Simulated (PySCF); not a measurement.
**C4H4N2 (pyrazine): levels of theory compared**

Wanted: a comparison of 3 runs (HF/3-21G, HF/def2-SVP, B3LYP/6-31G*) of C4H4N2 (pyrazine). The job is set up through a Python script.

The calculation is run with PySCF 2.14.0.

### 1 The system as given

The species is C4H4N2 (10 atoms), meant as a singlet with charge 0. SMILES: `c1cnccn1`. Geometry: relaxed at PBE0-D4/def2-TZVP.

Bond lengths: C1–C2 1.388 Å, C2–N3 1.327 Å, N3–C4 1.327 Å, C4–C5 1.388 Å, C1–N6 1.327 Å, C5–N6 1.327 Å, C1–H7 1.086 Å, C2–H8 1.086 Å, C4–H9 1.086 Å, C5–H10 1.086 Å. Some angles: C1–C2–N3 122.0°, C2–C1–N6 122.0°, C2–N3–C4 116.1°, N3–C4–C5 122.0°, C4–C5–N6 122.0°, C1–N6–C5 116.1°, C1–C2–H8 120.8°, N3–C2–H8 117.2°, C2–C1–H7 120.8°, N6–C1–H7 117.2°. A long bond or contact: C2–C5 2.645 Å.

### 2 Energy and gradient at HF/3-21G (run 1)

File run.py:

```python
from pyscf import gto, scf

mol = gto.M(
    atom='''
C      0.476600    -0.947700    -0.800200
C     -0.498600    -1.217100     0.150600
N     -0.972600    -0.276100     0.956700
C     -0.460000     0.937500     0.800700
C      0.515200     1.206900    -0.150000
N      0.989300     0.265900    -0.956100
H      0.851400    -1.732600    -1.450700
H     -0.905400    -2.218000     0.262200
H     -0.834800     1.722400     1.451200
H      0.922000     2.207800    -0.261700
''',
    spin=0,
    basis='3-21g',
    max_memory=1860,
    verbose=4,
)

hf = scf.RHF(mol)
hf.conv_tol = 1e-10
hf.kernel()
if not hf.converged:
    hf = hf.newton().run(hf.mo_coeff, hf.mo_occ)

etot = hf.e_tot
print('Final energy', etot)
grad = hf.nuc_grad_method().kernel()
dip = hf.dip_moment()
pop, q = hf.mulliken_pop()
```

Launch:

```bash
$ OMP_NUM_THREADS=1 python run.py
```

Standard output:

```text
PySCF version 2.14.0

[... 64 lines left out ...]
converged SCF energy = -261.195715861519
Final energy -261.1957158615194
[... 11 lines left out ...]
Dipole moment(X, Y, Z, Debye): -0.00016, -0.00012, -0.00016
[... 34 lines left out ...]
pop of  3 C 3px           0.42251
pop of  3 C 3py           0.27459
pop of  3 C 3pz           0.48051
pop of  4 C 1s            1.98730
pop of  4 C 2s            0.40643
pop of  4 C 3s            0.78071
pop of  4 C 2px           0.51059
pop of  4 C 2py           0.58181
pop of  4 C 2pz           0.51767
pop of  4 C 3px           0.43068
pop of  4 C 3py           0.40072
pop of  4 C 3pz           0.34626
pop of  5 N 1s            1.99043
pop of  5 N 2s            0.38795
pop of  5 N 3s            1.45638
pop of  5 N 2px           0.58481
pop of  5 N 2py           0.58596
pop of  5 N 2pz           0.59071
pop of  5 N 3px           0.75081
pop of  5 N 3py           0.52406
pop of  5 N 3pz           0.73457
pop of  6 H 1s            0.47289
pop of  6 H 2s            0.26211
pop of  7 H 1s            0.47288
pop of  7 H 2s            0.26213
pop of  8 H 1s            0.47289
pop of  8 H 2s            0.26211
pop of  9 H 1s            0.47287
pop of  9 H 2s            0.26213
 ** Mulliken atomic charges  **
charge of    0C =      0.03784
charge of    1C =      0.03786
charge of    2N =     -0.60571
charge of    3C =      0.03787
charge of    4C =      0.03783
charge of    5N =     -0.60568
charge of    6H =      0.26500
charge of    7H =      0.26499
charge of    8H =      0.26500
charge of    9H =      0.26499
```

It took 2.4 s on 1 thread of Intel Xeon at 2.70GHz, shared host; peak memory 0.13 GiB.

### 3 Energy and gradient at HF/def2-SVP (run 2)

File calc.py:

```python
# c1cnccn1
import pyscf.grad
from pyscf import gto

mol = gto.M(
    atom=[
    ('C', (0.476600, -0.947700, -0.800200)),
    ('C', (-0.498600, -1.217100, 0.150600)),
    ('N', (-0.972600, -0.276100, 0.956700)),
    ('C', (-0.460000, 0.937500, 0.800700)),
    ('C', (0.515200, 1.206900, -0.150000)),
    ('N', (0.989300, 0.265900, -0.956100)),
    ('H', (0.851400, -1.732600, -1.450700)),
    ('H', (-0.905400, -2.218000, 0.262200)),
    ('H', (-0.834800, 1.722400, 1.451200)),
    ('H', (0.922000, 2.207800, -0.261700)),
],
    verbose=3,
    basis='def2-svp',
    max_memory=1860,
)

calc0 = mol.RHF()
calc0.conv_tol = 1e-10
calc0.kernel()
if not calc0.converged:
    calc0 = calc0.newton().run(calc0.mo_coeff, calc0.mo_occ)

e_final = calc0.e_tot
print('Final energy', e_final)
grad = calc0.Gradients().kernel()
calc0.analyze()
```

Launch:

```bash
$ OMP_NUM_THREADS=1 python calc.py
```

Standard output:

```text
converged SCF energy = -262.482189750146
[... 14 lines left out ...]
MO #5   energy= -11.2869077783907  occ= 2
[... 8 lines left out ...]
MO #14  energy= -0.673374433498366 occ= 2
[... 8 lines left out ...]
MO #23  energy= 0.116534828505887  occ= 0
[... 8 lines left out ...]
MO #32  energy= 0.478948971858412  occ= 0
[... 8 lines left out ...]
MO #41  energy= 0.757358208628836  occ= 0
[... 8 lines left out ...]
MO #50  energy= 0.977563420898278  occ= 0
[... 8 lines left out ...]
MO #59  energy= 1.36389727726339   occ= 0
[... 8 lines left out ...]
MO #68  energy= 1.82047773473582   occ= 0
[... 8 lines left out ...]
MO #77  energy= 2.16654286602449   occ= 0
[... 8 lines left out ...]
MO #86  energy= 2.66054525148974   occ= 0
[... 8 lines left out ...]
MO #95  energy= 3.05759406334227   occ= 0
[... 8 lines left out ...]
MO #104 energy= 4.05851718091608   occ= 0
[... 11 lines left out ...]
Dipole moment(X, Y, Z, Debye): -0.00017, -0.00016, -0.00015
```

Wall time 17 s (1 thread of Intel Xeon at 2.70GHz, shared host); peak memory 0.23 GiB.

### 4 Energy and forces at B3LYP/6-31G(d) (Cartesian functions) (run 3)

File input.xyz:

```xyz
10
C4H4N2
C      0.476600    -0.947700    -0.800200
C     -0.498600    -1.217100     0.150600
N     -0.972600    -0.276100     0.956700
C     -0.460000     0.937500     0.800700
C      0.515200     1.206900    -0.150000
N      0.989300     0.265900    -0.956100
H      0.851400    -1.732600    -1.450700
H     -0.905400    -2.218000     0.262200
H     -0.834800     1.722400     1.451200
H      0.922000     2.207800    -0.261700
```

File calc.py:

```python
import pyscf.grad
from pyscf import gto, dft

mol = gto.M(
    atom='input.xyz',
    cart=True,
    basis='6-31g*',
    charge=0,
    verbose=3,
    max_memory=1860,
)

mf = dft.RKS(mol)
mf.xc = 'b3lyp'
mf.conv_tol = 1e-10
mf.grids.level = 5
mf.kernel()
if not mf.converged:
    mf = mf.newton().run(mf.mo_coeff, mf.mo_occ)

etot = mf.e_tot
print(f'total energy: {etot:.8f} hartree')
grad = mf.Gradients().kernel()
dip = mf.dip_moment()
pop, q = mf.mulliken_pop()
```

Launch:

```bash
$ OMP_NUM_THREADS=1 python calc.py
```

Standard output:

```text
converged SCF energy = -264.316552148991
total energy: -264.31655215 hartree
[... 8 lines left out ...]
Dipole moment(X, Y, Z, Debye): -0.00012, -0.00008, -0.00015
[... 70 lines left out ...]
pop of  4  C 3dxx        -0.01086
pop of  4  C 3dxy         0.01120
pop of  4  C 3dxz         0.00872
pop of  4  C 3dyy         0.01469
pop of  4  C 3dyz         0.01090
pop of  4  C 3dzz        -0.00866
pop of  5  N 1s           1.99222
pop of  5  N 2s           0.81487
pop of  5  N 3s           0.94725
pop of  5  N 2px          0.81001
pop of  5  N 2py          0.79359
pop of  5  N 2pz          0.81465
pop of  5  N 3px          0.49830
pop of  5  N 3py          0.23226
pop of  5  N 3pz          0.47603
pop of  5  N 3dxx        -0.01746
pop of  5  N 3dxy         0.01103
pop of  5  N 3dxz         0.00581
pop of  5  N 3dyy        -0.00061
pop of  5  N 3dyz         0.01011
pop of  5  N 3dzz        -0.01526
pop of  6  H 1s           0.53450
pop of  6  H 2s           0.31431
pop of  7  H 1s           0.53450
pop of  7  H 2s           0.31432
pop of  8  H 1s           0.53451
pop of  8  H 2s           0.31431
pop of  9  H 1s           0.53449
pop of  9  H 2s           0.31432
 ** Mulliken atomic charges  **
charge of    0C =      0.03522
charge of    1C =      0.03522
charge of    2N =     -0.37282
charge of    3C =      0.03524
charge of    4C =      0.03521
charge of    5N =     -0.37281
charge of    6H =      0.15119
charge of    7H =      0.15119
charge of    8H =      0.15119
charge of    9H =      0.15119
```

It took 37 s on 1 thread of Intel Xeon at 2.70GHz, shared host; peak memory 1 GiB.

### 5 Overview of the runs

| run | level | Cartesian functions | integration grid | energy (Eh) | dipole moment (D) | HOMO energy (eV) | LUMO energy (eV) | wall time |
| --- | --- | --- | --- | --- | --- | --- | --- | --- |
| 1 | HF/3-21G | no | – | -261.195716 | 0.00 | -10.16 | 2.84 | 2.4 s |
| 2 | HF/def2-SVP | no | – | -262.482190 | 0.00 | -9.93 | 2.46 | 17 s |
| 3 | B3LYP/6-31G* (Cartesian functions) | yes | 5 | -264.316552 | 0.00 | -6.78 | -1.35 | 37 s |

### 6 What came out

```
                       quantity          value
            run 3: total energy  -264.31655 Eh
           run 3: dipole moment         0.00 D
             run 3: HOMO energy       -6.78 eV
             run 3: LUMO energy       -1.35 eV
           run 3: HOMO–LUMO gap        5.43 eV
run 3: largest force on an atom     0.652 eV/Å
```

The HOMO–LUMO gap runs from 5.43 eV (B3LYP/6-31G*) to 13.00 eV (HF/3-21G). The two ends differ in method and basis. All runs together took 57 s, the longest 37 s.
